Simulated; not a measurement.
Input file:

```yaml
crystal:
  periodic: [false, false, false]
  atoms:
    - {symbol: Ga, position_ang: [0.064574, -0.210483, 2.258029]}
    - {symbol: Ga, position_ang: [-0.100304, -0.485164, -0.340843]}
    - {symbol: Ge, position_ang: [-0.023680, -0.211971, -2.772263]}
    - {symbol: H, position_ang: [0.059410, 0.907618, 0.855077]}
basis:
  gaussian: {orbitals: cc-pVDZ}
magnetization: {spin_polarized: false, initial_magnetization: 3}
correlation: {method: sc_nevpt2, electrons: outside_noble_gas, active_space: {window: {electrons: 5, orbitals: 5}, states: [{multiplicity: 4, irrep: E1u, weights: [1]}]}}
accuracy: high
```

```sh
$ dft run in.yaml --threads 1 --pin off --events-out ev --progress --plain --max-ram 2393MiB
```

Question: One thing in this input was set wrong on purpose, beside settings that are merely unusual. What is the gravest fault, and what does the program do?

Answer: Irrep not in the group. How the run ends: stopped by an error.
```
1785 factors; integrals over basis functions are off by at most 4.4e-9 eV
mean field evaluation 1: about -161153.0766 eV, gradient 6.9e0 eV
mean field evaluation 2: about -161153.0893 eV, gradient 7.0e0 eV
mean field evaluation 4: about -161153.7469 eV, gradient 7.1e-1 eV
mean field evaluation 8: about -161153.7604 eV, gradient 7.2e-4 eV
mean field evaluation 16: about -161152.7516 eV, gradient 5.0e0 eV
mean field evaluation 32: about -161152.5606 eV, gradient 2.7e0 eV
mean field evaluation 64: about -161153.7578 eV, gradient 1.8e-1 eV
mean field evaluation 96: about -161153.7604 eV, gradient 6.2e-7 eV
mean field -161153.76041059 eV, -5922.2914611470 hartree, gradient 2.0e-8 eV, S^2 3.750000; 11 other end points of the search recorded, 0 dependent functions left out
reference -161153.76041059 eV, -5922.2914611470 hartree; 49, 46 occupied and 37, 40 virtual orbitals, 1785 factors
Error: the irrep E1u is not accepted for these orbitals, which take A, or 1 to 1
```

Cost: the calculation behind this (4 atoms in its input) lasted 21 s of wall time on one thread of AMD EPYC 7B13. The host was shared, so the time is rough. The program was a development build.
